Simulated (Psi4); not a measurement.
# BNH4 (SMILES BN): wB97X-V/def2-TZVPP

Aim: the energy change on altering one bond length of BNH4 at wB97X-V/def2-TZVPP, from 2 runs. 

The results are computed with Psi4 1.11.

2 further runs of the same task are left out: 2 set aside as unsound or not needed.

## (1) Starting point

The species is BNH4 (6 atoms), meant as a singlet with charge 0. As SMILES, `BN`. Geometry: relaxed at PBE0-D4/def2-TZVP.

Bond lengths: B1–N2 1.385 Å, B1–H3 1.197 Å, B1–H4 1.197 Å, N2–H5 1.006 Å, N2–H6 1.006 Å. Angles: B1–N2–H5 123.2°, B1–N2–H6 123.2°, N2–B1–H3 119.0°, N2–B1–H4 119.0°, H5–N2–H6 113.5°, H3–B1–H4 122.0°.

## (2) A single-point energy at wB97X-V/def2-TZVPP

The input, bh4n.xyz:

```xyz
6
BH4N
B     -0.128200    -0.679600    -0.025600
N      0.146100     0.677400     0.010800
H      0.225800    -1.368000     0.887500
H     -0.712000    -1.128700    -0.969200
H     -0.121600     1.313700    -0.720800
H      0.632000     1.121400     0.771300
```

The input, job.py:

```python
import psi4

psi4.set_memory(1600000000)
psi4.set_num_threads(1)
psi4.core.set_output_file('output.dat', False)

with open('bh4n.xyz') as f:
    atoms = ''.join(f.readlines()[2:])
m = psi4.geometry('0 1\n' + atoms + 'symmetry c1')

psi4.set_options({
    'basis': 'def2-TZVPP',
    'puream': True,
    'e_convergence': 1e-09,
    'd_convergence': 1e-08,
    'scf_type': 'pk',
    'dft_radial_points': 99,
    'dft_spherical_points': 590,
})

e_tot = psi4.energy('WB97X-V')
print('E =', round(e_tot, 9))
```

Command:

```bash
$ python job.py
```

output.dat:

```text
[...]
  Running in c1 symmetry.
[...]
  Nuclear repulsion =   32.316093047941223
[...]
  Multiplicity = 1
[...]
  Nalpha       = 8
  Nbeta        = 8
[...]
    Number of basis functions: 118
[...]
   @RKS iter   1:   -81.89905041139139   -6.16172e-01   5.05861e-03 ADIIS/DIIS
[...]
   @RKS iter   9:   -82.04541008684124   -1.52056e-11   5.10397e-09 DIIS
[...]
    Orbital Energies [Eh]
    ---------------------
    Doubly Occupied:
       1A    -14.409080     2A     -6.825653     3A     -1.001169
       4A     -0.643681     5A     -0.626665     6A     -0.501481
       7A     -0.422512     8A     -0.411387
[...]
  @RKS Final Energy:   -82.04541008684124
   => Energetics <=
    Nuclear Repulsion Energy =             32.3160930479412229
    One-Electron Energy =                -173.4712027292596304
    Two-Electron Energy =                  67.5062481877836120
    DFT Exchange-Correlation Energy =      -8.4619278107121172
    Empirical Dispersion Energy =           0.0000000000000000
    VV10 Nonlocal Energy =                  0.0653792174056591
    Total Energy =                        -82.0454100868412439
[...]
 Multipole Moments:
 ------------------------------------------------------------------------------------
     Multipole            Electronic (a.u.)      Nuclear  (a.u.)        Total (a.u.)
 ------------------------------------------------------------------------------------
 L = 1.  Multiply by 2.5417464519 to convert [e a0] to [Debye]
 Dipole X            :          0.0690591            0.0811556            0.1502147
 Dipole Y            :          0.3420427            0.4016450            0.7436877
 Dipole Z            :          0.0092015            0.0107185            0.0199199
 Magnitude           :                                                    0.7589682
[...]
```

Standard output:

```text
E = -82.045410087
```

Run time: 57 s. Hardware: 1 thread of AMD EPYC 9R45 (Zen 5), shared host; peak memory 0.89 GiB.

## (3) The distorted shape, same level

The input, run_ase.py:

```python
import numpy as np
from ase.calculators.psi4 import Psi4
from ase import Atoms

a = Atoms(['B', 'N', 'H', 'H', 'H', 'H'], positions=[
    [-0.169352, -0.883187, -0.031061],
    [0.146100, 0.677400, 0.010800],
    [0.184648, -1.571587, 0.882039],
    [-0.753152, -1.332287, -0.974661],
    [-0.121600, 1.313700, -0.720800],
    [0.632000, 1.121400, 0.771300],
])
calc = Psi4(atoms=a, method='wb97x-v', basis='def2-TZVPP', memory='1600MB', num_threads=1, charge=0, multiplicity=1, label='calc')
calc.psi4.set_options({'puream': True, 'e_convergence': 1e-09, 'd_convergence': 1e-08, 'scf_type': 'pk', 'dft_radial_points': 99, 'dft_spherical_points': 590})
a.calc = calc

print(f'energy: {a.get_potential_energy():.6f} eV')
```

Command:

```bash
$ python run_ase.py
```

calc.dat:

```text
[...]
  Running in c1 symmetry.
[...]
  Nuclear repulsion =   30.057889293365918
[...]
  Multiplicity = 1
[...]
  Nalpha       = 8
  Nbeta        = 8
[...]
    Number of basis functions: 118
[...]
   @RKS iter   1:   -81.89068145541167   -8.03020e-01   4.80360e-03 DIIS/ADIIS
[...]
   @RKS iter  10:   -82.02232706713140   -1.26334e-11   5.10860e-09 DIIS
[...]
    Orbital Energies [Eh]
    ---------------------
    Doubly Occupied:
       1A    -14.406314     2A     -6.868178     3A     -0.968094
       4A     -0.628181     5A     -0.602999     6A     -0.493767
       7A     -0.443943     8A     -0.378881
[...]
  @RKS Final Energy:   -82.02232706713140
   => Energetics <=
    Nuclear Repulsion Energy =             30.0578892933659176
    One-Electron Energy =                -169.0523341740270382
    Two-Electron Energy =                  65.3027419531382662
    DFT Exchange-Correlation Energy =      -8.3961783937293077
    Empirical Dispersion Energy =           0.0000000000000000
    VV10 Nonlocal Energy =                  0.0655542541207579
    Total Energy =                        -82.0223270671313998
[...]
 Multipole Moments:
 ------------------------------------------------------------------------------------
     Multipole            Electronic (a.u.)      Nuclear  (a.u.)        Total (a.u.)
 ------------------------------------------------------------------------------------
 L = 1.  Multiply by 2.5417464519 to convert [e a0] to [Debye]
 Dipole X            :         -0.0032404            0.0947938            0.0915534
 Dipole Y            :         -0.0156545            0.4691158            0.4534614
 Dipole Z            :         -0.0003897            0.0125283            0.0121386
 Magnitude           :                                                    0.4627705
[...]
```

The script printed:

```text
energy: -2231.941204 eV
```

Run time: 58 s. Hardware: 1 thread of AMD EPYC 9R45 (Zen 5), shared host; peak memory 0.91 GiB.

## (4) Outcome

Level: wB97X-V/def2-TZVPP.

```
                                                         quantity         value
                                        first shape: total energy  -82.04541 Eh
                                       first shape: dipole moment        1.93 D
                                         first shape: HOMO energy     -11.19 eV
                                         first shape: LUMO energy       2.34 eV
                                       first shape: HOMO–LUMO gap      13.54 eV
                                    distorted shape: total energy  -82.02233 Eh
                                   distorted shape: dipole moment        1.18 D
                                     distorted shape: HOMO energy     -10.31 eV
                                     distorted shape: LUMO energy       1.62 eV
                                   distorted shape: HOMO–LUMO gap      11.93 eV
energy change with the B1–N2 bond stretched from 1.385 to 1.593 Å      0.628 eV
```

What this shows: With the B1–N2 bond stretched from 1.385 to 1.593 Å the energy rises by 0.63 eV (14.5 kcal/mol). The first shape isn't relaxed at this level, so the change isn't measured from a minimum.
